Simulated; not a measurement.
`C#CC(F)CCl` → `C#CC(C)(F)Cl`  (isomerisation)

Program: an electronic-structure code. Geometries: PBE0-D4/def2-TZVP. ΔE: electronic, gas phase. CCSD(T)/CBS adds triple-zeta CCSD(T) − MP2 to the extrapolated MP2 energy (def2 sets, frozen cores). Functionals use def2-TZVPP. Each species was taken in one conformer, which may not be the lowest.

| level | ΔE (eV) |
| --- | --- |
| B2PLYP | -0.11 |
| PBE | -0.15 |
| r2SCAN | -0.17 |
| CCSD/def2-TZVPP | -0.08 |

Task: What does CCSD(T)/CBS give? (An estimate is asked.)

Result: the program gave: -0.11 eV. The listed levels differ from it by 0.00, -0.04, -0.06, 0.03 eV.

Largest T1 diagnostic among the species: 0.011.

In def2-TZVPP, CCSD(T) changes the Hartree–Fock value by −0.11 eV (the triples alone add −0.03 eV) and MP2 changes it by −0.14 eV. From PBE to PBE0 (25 % exact exchange), in def2-TZVPP and without D4, ΔE moves by +0.04 eV.

CCSD(T)/CBS has its own doubt, a few kJ/mol and more with outer-core shells, so smaller differences from it don't rank the levels.

Wall-clock times of runs on species here (10 atoms): PBE0-D4/def2-TZVPP single point (2 runs), 2.9 to 3.6 s each; PBE0-D4/def2-TZVP relaxation (2 runs), 34 to 40 s each; CCSD(T)/def2-TZVPP single point (2 runs), 3 to 3.9 min each. They ran on 4 threads of Arm Neoverse V1. The hosts were shared, and the program was a development build.
